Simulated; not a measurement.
A run for the program: R-PBE0/def2-TZVPPD on C3H4 (SMILES C=C=C). Files ending in .json are basis or fitting sets from the Basis Set Exchange.

Input:
```yaml
crystal:
  periodic: [false, false, false]
  atoms:
    - {symbol: C, position_ang: [0.46693168, 1.16967043, 3.74934318]}
    - {symbol: C, position_ang: [-0.15790449, 0.03045840, 3.72438589]}
    - {symbol: C, position_ang: [-0.78013378, -1.11052865, 3.68236618]}
    - {symbol: H, position_ang: [0.88187757, 1.59962236, 2.84454167]}
    - {symbol: H, position_ang: [0.59308122, 1.72478507, 4.67159442]}
    - {symbol: H, position_ang: [-1.84853690, -1.16345781, 3.50751801]}
    - {symbol: H, position_ang: [-0.25084904, -2.04629472, 3.82032840]}
basis:
  gaussian:
    orbitals: def2-TZVPPD.json
hamiltonian:
  xc: {name: PBE0}
scf: {lower_state_search: off}
```

Task: Predict the final total energy.

Result: -116.5512 hartree.
